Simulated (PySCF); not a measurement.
Molecule: SMILES FC1CC1, C3H5F.

Structure with atom numbers: `[F:1][CH:2]1[CH2:3][CH2:4]1`. Each H is labelled by its parent atom. Ha(C3), Ha(C4) are cis to F1 on the ring; Hb(C3), Hb(C4) are trans to F1 on the ring.

Spin–spin couplings on one PBE0-D3(BJ)/def2-SVP geometry, PySCF, gas phase, non-relativistic, equivalent pairs averaged; isotopes ¹H; basis pcJ-1.

Reference values (Hz): ³J(H(C2),Hb(C3)) = 5.9 (measured; solution (compiled); Pretsch, Buehlmann, Badertscher, Structure Determination of Organic Compounds, 4th ed., Springer 2009); ³J(H(C2),Ha(C3)) = 2.4 (measured; solution (compiled); Pretsch, Buehlmann, Badertscher, Structure Determination of Organic Compounds, 4th ed., Springer 2009); ²J(Hb(C3),Ha(C3)) = -6.7 (measured; solution (compiled); Pretsch, Buehlmann, Badertscher, Structure Determination of Organic Compounds, 4th ed., Springer 2009).

How do the couplings (Hz) change with the functional? Times are CPU seconds on shared hosts with different chips, so compare them loosely.

Results:


| functional | functions | ³J(H(C2),Hb(C3)) | ³J(H(C2),Ha(C3)) | ²J(Hb(C3),Ha(C3)) | mean abs. error | core-s |
| --- | --- | --- | --- | --- | --- | --- |
| HF | 158 | 8.1 | 3.4 | -18.8 | 5.1 | 10 |
| LDA | 158 | 5.6 | 2.1 | -4.4 | 0.9 | 8.8 |
| PBE | 158 | 6.4 | 2.6 | -6.6 | 0.3 | 15 |
| KT2 | 158 | 7.5 | 3.2 | -9.2 | 1.6 | 15 |
| B3LYP | 158 | 6.9 | 2.7 | -7.1 | 0.6 | 14 |
| PBE0 | 158 | 6.5 | 2.6 | -8.2 | 0.8 | 18 |
| B97-2 | 158 | 6.1 | 2.5 | -6.8 | 0.1 | 18 |
| BHandHLYP | 158 | 7.3 | 2.9 | -9.4 | 1.5 | 30 |
| CAM-B3LYP | 158 | 7.0 | 2.7 | -7.4 | 0.7 | 24 |

Errors compare magnitudes, without vibrational corrections, and the largest couplings weigh most in the mean. Closest: B97-2 and PBE, practically level; furthest: HF.
